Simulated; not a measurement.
**Molecular dynamics of H₄NOSi**

The input (input.yaml):

```yaml
crystal:
  periodic: [false, false, false]
  atoms:
    - { symbol: "N", position_ang: [-0.571071, 0.753076, -0.619111] }
    - { symbol: Si, position_ang: [0.385554, 0.76209, 0.85711] }
    - { symbol: O, position_ang: [1.210368, -1.028915, 0.607406] }
    - { symbol: H, position_ang: [-0.716123, 1.622922, -1.139214] }
    - { symbol: H, position_ang: [-1.249177, 0.041852, -0.911422] }
    - { symbol: H, position_ang: [0.170139, -0.849877, 1.3966] }
    - { symbol: H, position_ang: [0.831611, -1.369147, -0.237069] }
magnetization:
  spin_polarized: true
  initial_magnetization: 1
basis:
  gaussian: { orbitals: def2-SVP }
hamiltonian:
  xc: pbe
  dispersion: d4
md:
  timestep: 0.5
  n_steps: 200
  ensemble: nve
  temperature: 100.0
  initial_velocities: maxwell_boltzmann
  seed: 10195
```

Run as:

```bash
$ dft run input.yaml --threads 2 --pin off --max-ram 3072MiB --backend cpu --events-out ev --progress --plain --runs-dir out
```

It starts at the highest image of a converged band. Of that band: The profile has 2 maxima (images 1, 5) with wells between them (image 2): this band takes more than one step, which may be the mechanism or a detour left from its start path. Neighbouring images differ by up to 1.7 eV, so the band resolves the path poorly. A vibrational analysis at the climbing image gives one clearly imaginary mode, 1127i cm⁻¹: a first-order saddle point.

Output, in part (step lines, the closing report, with atoms numbered from 0):

```
md step     0: t =     0.00 fs  T =   100.0 K  F+E_penalty+E_count = -11464.66711424 eV  E_kin = 0.064630 eV  conserved = -11464.60248424 eV  (29 SCF iters)
md step     1: t =     0.50 fs  T =    99.4 K  F+E_penalty+E_count = -11464.66672067 eV  E_kin = 0.064242 eV  conserved = -11464.60247845 eV  (33 SCF iters)
md step     2: t =     1.00 fs  T =    97.7 K  F+E_penalty+E_count = -11464.66563155 eV  E_kin = 0.063169 eV  conserved = -11464.60246252 eV  (33 SCF iters)
md step     3: t =     1.50 fs  T =    95.4 K  F+E_penalty+E_count = -11464.66409321 eV  E_kin = 0.061650 eV  conserved = -11464.60244306 eV  (33 SCF iters)
md step     4: t =     2.00 fs  T =    92.8 K  F+E_penalty+E_count = -11464.66240870 eV  E_kin = 0.059981 eV  conserved = -11464.60242775 eV  (28 SCF iters)
md step     5: t =     2.50 fs  T =    90.4 K  F+E_penalty+E_count = -11464.66081685 eV  E_kin = 0.058395 eV  conserved = -11464.60242234 eV  (28 SCF iters)
md step     6: t =     3.00 fs  T =    88.2 K  F+E_penalty+E_count = -11464.65940383 eV  E_kin = 0.056976 eV  conserved = -11464.60242756 eV  (27 SCF iters)
md step     7: t =     3.50 fs  T =    86.1 K  F+E_penalty+E_count = -11464.65809154 eV  E_kin = 0.055653 eV  conserved = -11464.60243884 eV  (28 SCF iters)
[... lines left out ...]
Total energy: -11465.62924187 eV, -421.3541029562 hartree
Atom 0 at    -0.707175     0.805338    -0.528761 Å, force    -2.493946     0.021210    -0.824139 eV/Å
Atom 1 at     0.403174     0.549353     0.678061 Å, force     3.459278     2.392480     1.258140 eV/Å
Atom 2 at     1.340525    -0.880477     0.666691 Å, force    -1.806638    -0.136950     1.160603 eV/Å
Atom 3 at    -1.582024     0.933057    -0.004935 Å, force    -0.503424     0.154739    -0.717621 eV/Å
Atom 4 at    -0.673819     1.442089    -1.334286 Å, force     0.298423    -0.280114     0.239492 eV/Å
Atom 5 at    -0.064876     1.303323     2.014041 Å, force     0.111287    -1.412816    -0.776327 eV/Å
Atom 6 at     0.691652    -1.387652     1.226310 Å, force     0.935020    -0.738549    -0.340148 eV/Å
Dipole moment:    -0.577911     0.052794     0.052325 e Å
```

The steps, from the saved trajectory:

| time (fs) | T (K) | potential energy less start (eV) | conserved less start (meV/atom) |
| --- | --- | --- | --- |
| 0.0 | 100 | 0.000 | 0.00 |
| 3.0 | 88 | 0.008 | 0.01 |
| 6.0 | 72 | 0.018 | 0.01 |
| 9.0 | 66 | 0.022 | 0.00 |
| 12.0 | 60 | 0.026 | 0.01 |
| 15.0 | 63 | 0.024 | 0.01 |
| 18.0 | 97 | 0.002 | 0.02 |
| 21.0 | 198 | -0.063 | 0.03 |
| 24.0 | 406 | -0.197 | 0.02 |
| 27.0 | 758 | -0.425 | 0.03 |
| 30.0 | 1327 | -0.793 | 0.03 |
| 33.0 | 2092 | -1.288 | -0.06 |
| 36.0 | 2681 | -1.670 | -0.17 |
| 39.0 | 2626 | -1.634 | -0.18 |
| 42.0 | 1919 | -1.176 | -0.09 |
| 45.0 | 1106 | -0.650 | 0.03 |
| 48.0 | 795 | -0.449 | 0.03 |
| 51.0 | 963 | -0.558 | -0.03 |
| 54.0 | 1339 | -0.801 | 0.01 |
| 57.0 | 1912 | -1.172 | -0.15 |
| 60.0 | 2045 | -1.258 | -0.10 |
| 63.0 | 1916 | -1.174 | -0.03 |
| 66.0 | 1960 | -1.202 | -0.02 |
| 69.0 | 2172 | -1.340 | -0.12 |
| 72.0 | 2087 | -1.286 | -0.16 |
| 75.0 | 1615 | -0.979 | 0.02 |
| 78.0 | 1396 | -0.838 | -0.04 |
| 81.0 | 1316 | -0.786 | 0.01 |
| 84.0 | 1532 | -0.925 | 0.01 |
| 87.0 | 2020 | -1.241 | -0.07 |
| 90.0 | 2459 | -1.526 | -0.16 |
| 93.0 | 2450 | -1.520 | -0.13 |
| 96.0 | 2048 | -1.260 | -0.07 |
| 99.0 | 1645 | -0.998 | 0.01 |

All steps were run. The conserved energy stayed within 0.19 meV per atom of its start (net change 0.0081 meV per atom), so the integration is sound. The system heated up, since it started high on the potential surface and ran downhill. A run of 0.1 ps of so small a system gives no equilibrium averages.

The step under study would form O3–H6 and break Si2–H6. These pairs go: O3–H6 1.32 → 2.93 Å, Si2–H6 1.71 → 1.60 Å. In the last frame they stand as before the step (other bonds may differ from the relaxed reactants and products). It ends as one piece, H4NOSi. Pairs count as bonded within 1.25 times the sum of covalent radii (0.12 Å more for H–H).

Last frame:

```xyz
7
Properties=species:S:1:pos:R:3
N -0.707 0.805 -0.529
Si 0.403 0.549 0.678
O 1.341 -0.880 0.667
H -1.582 0.933 -0.005
H -0.674 1.442 -1.334
H -0.065 1.303 2.014
H 0.692 -1.388 1.226
```

Run time: 3.2 min on 2 threads of Arm Neoverse V2 (shared host), peak memory 0.13 GiB.
